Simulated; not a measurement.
System: BH, net charge 0, triplet state. This is an excited triplet: at this geometry the singlet lies 1.31 eV lower at CCSD(T)/CBS(aug-cc-pVTZ,aug-cc-pVQZ). 
Geometry from a B3LYP-D3(BJ)/def2-TZVP optimisation:
```xyz
2

B      0.0000     0.0000    -0.1987
H      0.0000     0.0000     0.9933
```
Charge 0, spin multiplicity 3.

Basis-set convergence of Hartree-Fock and CCSD correlation energies (hartree) with the program. Correlated levels leave the core frozen unless marked. UHF or UKS for open shells. No spin-orbit coupling. No relativistic terms.

```csv
basis,functions,E(HF),"E(corr, CCSD)"
def2-SVPD,28,-25.08964,-0.05576
def2-TZVPPD,54,-25.11719,-0.06425
def2-QZVPPD,96,-25.11824,-0.06679
```

Extrapolating the two largest sets (X = 3 and 4) as X^-3: E(corr) = (64·(-0.06679) - 27·(-0.06425))/37 = -0.0686 Eh, an estimate of the basis-set limit. The largest set recovers 97.3 % of it, the smallest 81.2 %.
